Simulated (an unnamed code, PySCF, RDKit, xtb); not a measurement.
# Solving Si2NH5, step by step, part 2 of 2

Only the formula Si2NH5 is given. Aim: find the structure of lowest free energy at 298.15 K, then its properties.

xtb, the unnamed code and PySCF; isolated molecules. Earlier steps stand in the parts before.

**11. The ranking**

Energies in kcal/mol from c260a; G adds the thermal terms to the CCSD(T)/def2-TZVP energy. The columns left of the relaxed level are at the tight-binding geometries.

| label | SMILES | spin | GFN2-xTB | HF/STO-3G | r2SCAN-D4/def2-SVP | r2SCAN-D4/def2-SVP, relaxed | HF/def2-TZVP | MP2/def2-TZVP | CCSD(T)/def2-TZVP | G | share at equilibrium | T1 |
| --- | --- | --- | --- | --- | --- | --- | --- | --- | --- | --- | --- | --- |
| c260a | [SiH]N[SiH3] | singlet | 0.0 | 0.0 | 0.0 | 0.0 | 0.0 | 0.0 | 0.0 | 0.0 | 100.0 % | 0.015 |
| c765a | [SiH2]=N[SiH3] | singlet | -23.3 | 43.0 | 8.4 | 8.1 | 8.7 | 4.2 | 7.8 | 5.3 | < 0.1 % | 0.017 |
| c427a | N1[SiH2][SiH2]1 | singlet | 11.1 | 31.0 | 0.9 | 0.9 | 8.8 | 2.8 | 5.2 | 6.5 | < 0.1 % | 0.013 |

Lowest found: c260a, `[SiH]N[SiH3]`, a singlet of point group Cs. Bond lengths: N1–Si2 1.737 Å, N1–Si3 1.768 Å, Si2–H4 1.545 Å, N1–H5 1.020 Å, Si3–H6 1.495 Å, Si3–H7 1.491 Å, Si3–H8 1.491 Å. Angles: Si2–N1–Si3 127.4°, N1–Si2–H4 93.2°, Si2–N1–H5 116.4°, Si3–N1–H5 116.2°, N1–Si3–H6 108.1°, N1–Si3–H7 110.7°, N1–Si3–H8 110.7°, H6–Si3–H7 109.2°, H6–Si3–H8 109.2°, H7–Si3–H8 108.9°.

```xyz
8

N     1.4743   -0.8708    0.8426
Si    1.9103    0.7766    0.5054
Si    0.6174   -1.9936   -0.2205
H     1.2867    0.7439   -0.9081
H     1.7424   -1.2336    1.7577
H     0.4686   -3.2948    0.4998
H     1.3836   -2.2160   -1.4800
H    -0.7343   -1.4667   -0.5642
```

**12. Density, orbitals and dipole (PBE0/def2-TZVPD)**

input.yaml reads:

```yaml
crystal:
  periodic: [false, false, false]
  atoms:
    - {symbol: N, position_ang: [1.474259, -0.870840, 0.842561]}
    - {symbol: Si, position_ang: [1.910257, 0.776558, 0.505409]}
    - {symbol: Si, position_ang: [0.617397, -1.993601, -0.220533]}
    - {symbol: H, position_ang: [1.286653, 0.743859, -0.908057]}
    - {symbol: H, position_ang: [1.742382, -1.233608, 1.757696]}
    - {symbol: H, position_ang: [0.468569, -3.294793, 0.499785]}
    - {symbol: H, position_ang: [1.383619, -2.216041, -1.479955]}
    - {symbol: H, position_ang: [-0.734268, -1.466732, -0.564165]}
basis:
  gaussian: {orbitals: def2-TZVPD}
hamiltonian: {xc: pbe0}
output: {forces: true, orbitals: {seedname: orbitals}}
```

The run is started by

```sh
dft run input.yaml --threads 1 --pin off --max-ram 2610MiB --events-out events.jsonl --progress --plain --runs-dir runs
```

The program printed (excerpt; [...] marks lines left out):

```text
Warning: RAYON_NUM_THREADS=1 ignored (pool sized by the plan → 1); use --threads N
Functional definition: PBE0
  name "PBE0"
[...]
1026 factors; their error is unknown
[...]
mean field -17319.09272974 eV, -636.4649185152 hartree, gradient 3.3e-5 eV, S^2 0.000000; 0 other end points of the search recorded, 0 dependent functions left out
[...]
reference -17319.09276316 eV, -636.4649197434 hartree; 20, 20 occupied and 148, 148 virtual orbitals, 1026 factors
Total energy: -17319.09276316 eV, -636.4649197434 hartree
Atom 0 at     1.474259    -0.870840     0.842561 Å, force    -0.001027     0.011324    -0.011547 eV/Å
Atom 1 at     1.910257     0.776558     0.505409 Å, force    -0.185166    -0.484174    -0.032552 eV/Å
Atom 2 at     0.617397    -1.993601    -0.220533 Å, force     0.164773     0.223479     0.197851 eV/Å
Atom 3 at     1.286653     0.743859    -0.908057 Å, force     0.045474     0.009689     0.096992 eV/Å
Atom 4 at     1.742382    -1.233608     1.757696 Å, force    -0.105596     0.129030    -0.349123 eV/Å
Atom 5 at     0.468569    -3.294793     0.499785 Å, force     0.016451     0.108877    -0.051002 eV/Å
Atom 6 at     1.383619    -2.216041    -1.479955 Å, force    -0.056126     0.032255     0.113020 eV/Å
Atom 7 at    -0.734268    -1.466732    -0.564165 Å, force     0.121217    -0.030480     0.036362 eV/Å
Dipole moment:    -0.022464    -0.218916     0.126740 e Å
```

It took 6.3 s on 1 thread of Arm Neoverse V2, shared host.

**13. Frequencies after a tight-binding relaxation (GFN2-xTB)**

start.xyz reads:

```xyz
8
c260a
N      1.474259    -0.870840     0.842561
Si     1.910257     0.776558     0.505409
Si     0.617397    -1.993601    -0.220533
H      1.286653     0.743859    -0.908057
H      1.742382    -1.233608     1.757696
H      0.468569    -3.294793     0.499785
H      1.383619    -2.216041    -1.479955
H     -0.734268    -1.466732    -0.564165
```

The run is started by

```sh
xtb start.xyz --gfn 2 --ohess tight
```

The program printed (excerpt; [...] marks lines left out):

```text
* xtb version 6.7.1
[...]
          :  # basis functions                  29          :
[...]
          :  # electrons                        18          :
[...]
          :  Hamiltonian                  GFN2-xTB          :
[...]
          :  net charge                          0          :
          :  unpaired electrons                  0          :
[...]
   *** convergence criteria satisfied after 14 iterations ***
[...]
   *** GEOMETRY OPTIMIZATION CONVERGED AFTER 7 ITERATIONS ***
[...]
   *** convergence criteria satisfied after 3 iterations ***
[...]
         ::                     SUMMARY                     ::
         :::::::::::::::::::::::::::::::::::::::::::::::::::::
         :: total energy              -8.915176948479 Eh    ::
         :: gradient norm              0.000134421010 Eh/a0 ::
         :: HOMO-LUMO gap              2.593211792635 eV    ::
         ::.................................................::
         :: SCC energy                -8.997758402094 Eh    ::
         :: -> isotropic ES            0.026969625077 Eh    ::
         :: -> anisotropic ES         -0.001257652455 Eh    ::
         :: -> anisotropic XC         -0.003642182175 Eh    ::
         :: -> dispersion             -0.005347699673 Eh    ::
         :: repulsion energy           0.082581453615 Eh    ::
         :: add. restraining           0.000000000000 Eh    ::
         :: total charge               0.000000000000 e     ::
         :::::::::::::::::::::::::::::::::::::::::::::::::::::
[...]
         9        2.0000           -0.3182146              -8.6591 (HOMO)
        10                         -0.2229158              -6.0658 (LUMO)
[...]
     #   Z          covCN         q      C6AA      α(0)
     1   7          2.500    -0.447    31.770     8.371
     2  14          1.799     0.335   187.312    29.085
     3  14          3.643     0.487    97.893    18.973
     4   1          0.910    -0.127     6.626     4.026
     5   1          0.862     0.124     1.590     1.975
     6   1          0.918    -0.137     7.067     4.158
     7   1          0.917    -0.118     6.228     3.903
     8   1          0.917    -0.118     6.228     3.903
[...]
          | TOTAL ENERGY               -8.915176948481 Eh   |
          | TOTAL ENTHALPY             -8.862245103898 Eh   |
          | TOTAL FREE ENERGY          -8.897915277848 Eh   |
          | GRADIENT NORM               0.000134279882 Eh/α |
[...]
```

**14. Electronic excitations (TD-CAM-B3LYP/def2-SVPD)**

An in-house driver calls PySCF's response routines at TD-CAM-B3LYP/def2-SVPD; it has no typed input.

The program printed:

```text
coarse grid: 7416 points
cycle   1  E = -636.3890649728  dE = -1.320e-01  |g| = 3.683e-01  |ddm| = 3.057e+00
cycle   2  E = -636.3730069786  dE =  1.606e-02  |g| = 4.650e-01  |ddm| = 7.429e-01
cycle   3  E = -636.4208727133  dE = -4.787e-02  |g| = 4.524e-02  |ddm| = 3.903e-01
cycle   4  E = -636.4214576890  dE = -5.850e-04  |g| = 7.900e-03  |ddm| = 9.241e-02
cycle   5  E = -636.4214813707  dE = -2.368e-05  |g| = 1.114e-03  |ddm| = 2.365e-02
cycle   6  E = -636.4214819563  dE = -5.856e-07  |g| = 3.016e-04  |ddm| = 4.614e-03
final grid: 61704 points
cycle   7  E = -636.5000277712  dE = -4.567e-06  |g| = 2.013e-03  |ddm| = 1.797e-02
cycle   8  E = -636.5000269508  dE =  8.204e-07  |g| = 2.851e-03  |ddm| = 3.924e-03
cycle   9  E = -636.5000287110  dE = -1.760e-06  |g| = 6.758e-05  |ddm| = 2.191e-03
cycle  10  E = -636.5000287133  dE = -2.344e-09  |g| = 3.863e-05  |ddm| = 2.785e-04
cycle  11  E = -636.5000287138  dE = -4.961e-10  |g| = 6.408e-06  |ddm| = 8.185e-05
converged SCF energy = -636.5000287138

Static polarisability (au): isotropic 67.626, principal 56.958 64.027 81.893

Singlet excitations
state   eV       nm        f      main configurations
  1   3.3977    364.9   0.02472   H->L 0.98
  2   5.5831    222.1   0.05103   H->L+1 0.92
  3   5.8913    210.5   0.09798   H-1->L 0.92
  4   6.6762    185.7   0.22468   H->L+4 0.38, H->L+3 0.34, H->L+2 0.26
  5   6.7416    183.9   0.02328   H-3->L 0.52, H-2->L 0.45
  6   6.9046    179.6   0.09621   H->L+2 0.51, H->L+3 0.43
  7   6.9475    178.5   0.01444   H-1->L+1 0.95
  8   7.5308    164.6   0.05686   H->L+4 0.55, H->L+2 0.19, H->L+3 0.18

Triplet excitations (Tamm-Dancoff, eV): 2.0953 4.5891 4.6624
```

The roots found:

| excited state | energy (eV) | strength |
| --- | --- | --- |
| 1 | 3.398 | 0.0247 |
| 2 | 5.583 | 0.0510 |
| 3 | 5.891 | 0.0980 |
| 4 | 6.676 | 0.2247 |
| 5 | 6.742 | 0.0233 |
| 6 | 6.905 | 0.0962 |
| 7 | 6.947 | 0.0144 |
| 8 | 7.531 | 0.0569 |

**15. NMR shieldings (GIAO PBE0/pcSseg-1)**

An in-house driver calls PySCF's response routines at GIAO PBE0/pcSseg-1; it has no typed input.

The program printed:

```text
coarse grid: 7416 points
cycle   1  E = -636.3460360149  dE = -7.881e-02  |g| = 3.879e-01  |ddm| = 2.520e+00
cycle   2  E = -636.2763859526  dE =  6.965e-02  |g| = 6.620e-01  |ddm| = 6.738e-01
cycle   3  E = -636.3772272259  dE = -1.008e-01  |g| = 6.259e-02  |ddm| = 4.910e-01
cycle   4  E = -636.3783264230  dE = -1.099e-03  |g| = 1.005e-02  |ddm| = 8.301e-02
cycle   5  E = -636.3783538653  dE = -2.744e-05  |g| = 1.520e-03  |ddm| = 1.575e-02
cycle   6  E = -636.3783544381  dE = -5.729e-07  |g| = 3.628e-04  |ddm| = 2.331e-03
final grid: 61704 points
cycle   7  E = -636.3917271613  dE = -5.460e-06  |g| = 5.154e-03  |ddm| = 9.595e-03
cycle   8  E = -636.3917152850  dE =  1.188e-05  |g| = 8.928e-03  |ddm| = 8.876e-03
cycle   9  E = -636.3917327303  dE = -1.745e-05  |g| = 4.465e-04  |ddm| = 5.945e-03
cycle  10  E = -636.3917327728  dE = -4.249e-08  |g| = 9.404e-05  |ddm| = 6.716e-04
cycle  11  E = -636.3917327750  dE = -2.173e-09  |g| = 2.235e-05  |ddm| = 1.351e-04
cycle  12  E = -636.3917327751  dE = -1.162e-10  |g| = 3.602e-06  |ddm| = 2.816e-05
converged SCF energy = -636.3917327751

GIAO shielding tensors (ppm)
atom      isotropic    diamagn.    paramagn.     s11        s22        s33       span
  0 N       96.416     323.634    -227.218   -105.562    145.192    249.618    355.180
  1 Si     -26.187     877.351    -903.539   -628.641    213.802    336.277    964.918
  2 Si     408.551     878.533    -469.983    378.154    387.189    460.309     82.155
  3 H       22.873      30.736      -7.863     19.707     22.277     26.635      6.927
  4 H       25.089      30.289      -5.200     23.103     25.135     27.028      3.925
  5 H       26.310      27.966      -1.656     23.061     25.156     30.713      7.652
  6 H       26.500      28.297      -1.797     23.352     25.074     31.073      7.721
  7 H       26.500      29.558      -3.058     23.353     25.075     31.072      7.719
```

Isotropic shieldings, averaged over atoms that the bond graph makes equivalent (absolute, not shifts):

```csv
atoms,shielding (ppm)
N1,96.4
Si2,-26.2
Si3,408.6
H4,22.87
H5,25.09
"H6, H7, H8",26.44
```

**16. The cation at the same geometry (PBE0/def2-TZVPD)**

input.yaml reads:

```yaml
crystal:
  periodic: [false, false, false]
  atoms:
    - symbol: N
      position_ang: [1.474259, -0.870840, 0.842561]
    - symbol: Si
      position_ang: [1.910257, 0.776558, 0.505409]
    - symbol: Si
      position_ang: [0.617397, -1.993601, -0.220533]
    - symbol: H
      position_ang: [1.286653, 0.743859, -0.908057]
    - symbol: H
      position_ang: [1.742382, -1.233608, 1.757696]
    - symbol: H
      position_ang: [0.468569, -3.294793, 0.499785]
    - symbol: H
      position_ang: [1.383619, -2.216041, -1.479955]
    - symbol: H
      position_ang: [-0.734268, -1.466732, -0.564165]
basis:
  gaussian: {orbitals: def2-TZVPD}
total_charge: 1
magnetization: {spin_polarized: true, initial_magnetization: 1}
hamiltonian: {xc: pbe0}
```

The run is started by

```sh
dft run input.yaml --threads 1 --pin off --max-ram 2610MiB --events-out events.jsonl --progress --plain --runs-dir runs
```

The program printed:

```text
Warning: RAYON_NUM_THREADS=1 ignored (pool sized by the plan → 1); use --threads N
[... 2 set-up lines as earlier in the session ...]
  parameter a = 0.25
  parameter kappa = 0.804
  parameter beta = 0.06672455060314922
  exchange = (1 - a)*pbe_x(kappa = kappa, mu = beta*pi^2/3) + a*exact_x
  correlation = pbe_c(beta = beta)
1026 factors; their error is unknown
mean field evaluation 1: about -17294.0781 eV, gradient 6.3e1 eV
mean field evaluation 2: about -17205.3889 eV, gradient 1.2e2 eV
mean field evaluation 4: about -17310.2068 eV, gradient 6.3e0 eV
mean field evaluation 8: about -17310.4045 eV, gradient 1.4e-1 eV
mean field evaluation 16: about -17310.4150 eV, gradient 5.1e-4 eV
mean field -17310.41499723 eV, -636.1460177276 hartree, gradient 3.0e-5 eV, S^2 0.759771; 2 other end points of the search recorded, 0 dependent functions left out
reference -17310.41503072 eV, -636.1460189583 hartree; 20, 19 occupied and 148, 149 virtual orbitals, 1026 factors
Total energy: -17310.41503072 eV, -636.1460189583 hartree
```

Run time: 11 s. Hardware: 1 thread of Arm Neoverse V2, shared host.

Difference from the parent: 8.68 eV.

**17. The anion at the same geometry (PBE0/def2-TZVPD)**

input.yaml reads:

```yaml
crystal:
  periodic: [false, false, false]
  atoms:
    - {symbol: "N", position_ang: [1.474259, -0.870840, 0.842561]}
    - {symbol: Si, position_ang: [1.910257, 0.776558, 0.505409]}
    - {symbol: Si, position_ang: [0.617397, -1.993601, -0.220533]}
    - {symbol: H, position_ang: [1.286653, 0.743859, -0.908057]}
    - {symbol: H, position_ang: [1.742382, -1.233608, 1.757696]}
    - {symbol: H, position_ang: [0.468569, -3.294793, 0.499785]}
    - {symbol: H, position_ang: [1.383619, -2.216041, -1.479955]}
    - {symbol: H, position_ang: [-0.734268, -1.466732, -0.564165]}
basis:
  gaussian:
    orbitals: def2-TZVPD
total_charge: -1
magnetization:
  spin_polarized: true
  initial_magnetization: 1
hamiltonian:
  xc: {name: PBE0}
scf:
  lower_state_search: "off"
```

The run is started by

```sh
dft run input.yaml --threads 1 --pin off --max-ram 2610MiB --events-out events.jsonl --progress --plain --runs-dir runs
```

The program printed (excerpt; [...] marks lines left out):

```text
Warning: RAYON_NUM_THREADS=1 ignored (pool sized by the plan → 1); use --threads N
[... 2 set-up lines as earlier in the session ...]
[...]
1026 factors; their error is unknown
[...]
mean field -17319.33193687 eV, -636.4737092150 hartree, gradient 8.5e-6 eV, S^2 0.758958; 0 other end points of the search recorded, 0 dependent functions left out
reference -17319.33197767 eV, -636.4737107145 hartree; 21, 20 occupied and 147, 148 virtual orbitals, 1026 factors
Total energy: -17319.33197767 eV, -636.4737107145 hartree
Checks for a lower state left out: stability, starts, cluster_reference, orbital_swaps, neighbouring_geometries, increment
```

Wall time 5.7 s (1 thread of Arm Neoverse V2, shared host).

Parent less the species with the added electron: 0.24 eV.

**18. The triplet at the same geometry (PBE0/def2-TZVPD)**

input.yaml reads:

```yaml
crystal:
  periodic: [false, false, false]
  atoms:
    - symbol: N
      position_ang: [1.474259, -0.870840, 0.842561]
    - symbol: Si
      position_ang: [1.910257, 0.776558, 0.505409]
    - symbol: Si
      position_ang: [0.617397, -1.993601, -0.220533]
    - symbol: H
      position_ang: [1.286653, 0.743859, -0.908057]
    - symbol: H
      position_ang: [1.742382, -1.233608, 1.757696]
    - symbol: H
      position_ang: [0.468569, -3.294793, 0.499785]
    - symbol: H
      position_ang: [1.383619, -2.216041, -1.479955]
    - symbol: H
      position_ang: [-0.734268, -1.466732, -0.564165]
basis:
  gaussian:
    orbitals: def2-TZVPD
magnetization:
  spin_polarized: true
  initial_magnetization: 2
hamiltonian:
  xc: {name: PBE0}
```

The run is started by

```sh
dft run input.yaml --threads 1 --pin off --max-ram 2610MiB --events-out events.jsonl --progress --plain --runs-dir runs
```

The program printed (excerpt; [...] marks lines left out):

```text
Warning: RAYON_NUM_THREADS=1 ignored (pool sized by the plan → 1); use --threads N
[... 7 set-up lines as earlier in the session ...]
1026 factors; their error is unknown
mean field evaluation 1: about -17309.9424 eV, gradient 4.2e1 eV
mean field evaluation 2: about -17283.3722 eV, gradient 7.6e1 eV
mean field evaluation 4: about -17317.0006 eV, gradient 2.6e0 eV
mean field evaluation 8: about -17317.0397 eV, gradient 6.9e-2 eV
mean field evaluation 16: about -17317.0513 eV, gradient 1.2e-4 eV
mean field -17317.05125101 eV, -636.3898955557 hartree, gradient 7.2e-5 eV, S^2 2.003313; 0 other end points of the search recorded, 0 dependent functions left out
reference -17317.05128557 eV, -636.3898968259 hartree; 21, 19 occupied and 147, 149 virtual orbitals, 1026 factors
Total energy: -17317.05128557 eV, -636.3898968259 hartree
```

Wall time 7.8 s (1 thread of Arm Neoverse V2, shared host).

It lies 2.04 eV above the singlet.

**19. Stability of the closed-shell solution (PBE0/def2-SVP)**

calc.py reads:

```python
from pyscf import gto, dft

system = gto.Mole()
system.atom = '''
N        1.474259      -0.870840       0.842561
Si       1.910257       0.776558       0.505409
Si       0.617397      -1.993601      -0.220533
H        1.286653       0.743859      -0.908057
H        1.742382      -1.233608       1.757696
H        0.468569      -3.294793       0.499785
H        1.383619      -2.216041      -1.479955
H       -0.734268      -1.466732      -0.564165
'''
system.basis = 'def2-svp'
system.charge = 0
system.spin = 0
system.verbose = 3
system.max_memory = 1860
system.build()

mf = dft.RKS(system, xc='pbe0')
mf = mf.density_fit(auxbasis='def2-universal-jkfit')
mf.grids.level = 3
mf.max_cycle = 100
mf.kernel()
if not mf.converged:
    mf = mf.newton().run(mf.mo_coeff, mf.mo_occ)

e_tot = mf.e_tot
print(f'total energy: {e_tot:.8f} hartree')
mo_i, mo_e, stable_i, stable_e = mf.stability(internal=True, external=True, return_status=True)
print('stable: internal', stable_i, 'external', stable_e)
```

The run is started by

```sh
OMP_NUM_THREADS=1 python calc.py
```

The program printed:

```text
converged SCF energy = -636.193636089172
total energy: -636.19363609 hartree
<class 'pyscf.df.df_jk.DFRKS'> wavefunction is stable in the internal stability analysis
<class 'pyscf.df.df_jk.DFRKS'> wavefunction is stable in the real -> complex stability analysis
<class 'pyscf.df.df_jk.DFRKS'> wavefunction is stable in the RHF/RKS -> UHF/UKS stability analysis
stable: internal True external True
```

**20. Summary of results**

The summary covers parts 1 to 2.

| quantity | value |
| --- | --- |
| lowest structure found | [SiH]N[SiH3], singlet, Cs |
| next finalist | [SiH2]=N[SiH3], singlet, 5.3 kcal/mol higher in G |
| share at equilibrium, among the finalists | 100.0 % |
| funnel | 20 starts, 15 minima at GFN2-xTB, 8 screening runs, 3 relaxed, 3 ranked |
| harmonic wavenumbers, lowest and highest (r2SCAN-D4/def2-SVP) | 96 and 3561 cm⁻¹ |
| rotational constants, same geometry | 0.9467, 0.1086, 0.1009 cm⁻¹ |
| dipole moment (PBE0/def2-TZVPD) | 1.22 D |
| HOMO energy (PBE0/def2-TZVPD) | -6.56 eV |
| LUMO energy (PBE0/def2-TZVPD) | -1.96 eV |
| HOMO–LUMO gap (PBE0/def2-TZVPD) | 4.60 eV |
| lowest excitation (TD-CAM-B3LYP/def2-SVPD) | 3.40 eV (f = 0.025) |
| strongest of the states computed, same level | 6.68 eV (f = 0.225) |
| lowest triplet excitation, same level, Tamm-Dancoff | 2.10 eV |
| vertical ionisation energy | 8.68 eV |
| vertical electron affinity | 0.24 eV |
| vertical triplet less singlet | +2.04 eV |

The lowest structure found is `[SiH]N[SiH3]`. Among the finalists first place is clear (5.3 kcal/mol); structures outside the list aren't covered. HF/STO-3G, r2SCAN-D4/def2-SVP, r2SCAN-D4/def2-SVP, relaxed, HF/def2-TZVP and MP2/def2-TZVP already put its bonding pattern lowest among the structures in one piece; GFN2-xTB favours the singlet [SiH2]=N[SiH3]. The search is not exhaustive (a finite list of starts, one conformer a finalist), so a lower isomer can't be ruled out. Patterns outside the rules of the enumeration were met only by chance.
